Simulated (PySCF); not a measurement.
Species: 1,1,1,2-tetrachloroethane, C2H2Cl4.
SMILES: `ClCC(Cl)(Cl)Cl`

Vertical excitations from PySCF (density fitting, frozen core in the response, grid level 2 and gas phase unless stated; continuum runs use non-equilibrium linear response for the excitations) on a GFN2-xTB geometry. Reference run:

```tsv
settings	S1, eV (f)	S2, eV (f)	S3, eV (f)	S4, eV (f)	S5, eV (f)	S6, eV (f)	T1, eV (Tamm–Dancoff)	mean α (au)
PBE0/def2-SVPD, energy threshold 1e-06 Eh, fitting basis def2-qzvpp-jkfit, TDA, 6 singlets	6.36 (0.000)	6.72 (0.010)	6.76 (0.000)	6.86 (0.023)	6.91 (0.007)	7.03 (0.001)	5.75	80.1
```

Question: What do these settings give: WP04/6-311+G(2d,p), grid level 3, energy threshold 1e-06 Eh, TDA, 25 singlets?

Answer: 
| settings | S1, eV (f) | S2, eV (f) | S3, eV (f) | S4, eV (f) | S5, eV (f) | S6, eV (f) | T1, eV (Tamm–Dancoff) | mean α (au) |
| --- | --- | --- | --- | --- | --- | --- | --- | --- |
| WP04/6-311+G(2d,p), grid level 3, energy threshold 1e-06 Eh, TDA, 25 singlets | 5.90 (0.000) | 6.15 (0.009) | 6.20 (0.003) | 6.38 (0.003) | 6.49 (0.011) | 6.55 (0.005) | 5.42 | 73.0 |

S1 moves by -0.46 eV; functional and basis change together, so the shift can't be laid on one. States are counted by energy in each run and needn't keep their character from row to row.

All basis functions are spherical, in the Pople sets too. WP04 was designed for NMR shieldings or shifts; total energies of different functionals aren't comparable.

Question: Which orbital pairs make up S1 in each run, and how does it sit against the orbital gap?

Answer: 
```csv
settings,S1 configurations (weight),S1 (eV),orbital gap (eV),S1 − gap (eV)
"PBE0/def2-SVPD, energy threshold 1e-06 Eh, fitting basis def2-qzvpp-jkfit, TDA, 6 singlets","H→L 0.79, H−2→L 0.17",6.36,7.86,-1.50
"WP04/6-311+G(2d,p), grid level 3, energy threshold 1e-06 Eh, TDA, 25 singlets","H→L 0.91, H−2→L 0.08",5.90,6.54,-0.64
```

Conformer computed: `[Cl:1][CH2:2][C:3]([Cl:4])([Cl:5])[Cl:6]`: Cl1–C2–C3–Cl4 -61°.

Run times: of two timed runs behind this (inputs of 8 atoms), the shorter took 30 s of wall time and the longer 61 s, on one thread (processor not recorded).
